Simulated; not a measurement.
# How the smallest direct gap on the k points sampled of HgI₂ (P4₂/nmc, No. 137) moves with the method

No measured value is used here.

```tsv
level (code)	value (eV)
LDA	0.99
PBEsol+SOC	0.81
r²SCAN+SOC	1.26
PBE0	2.76
r²SCAN0	2.97
```

Computed values are for a static lattice. Levels without +SOC have no spin–orbit coupling; where heavier elements are present it shifts gaps, mostly down, and can invert bands.  Values are at a fixed cell, not relaxed at this level and not confirmed as the measured one. Cutoffs and k meshes differ between the levels. The program's density-functional and Hartree–Fock values are scalar-relativistic unless marked +SOC, with PAW data made under PBE.

The program is a first-principles code.
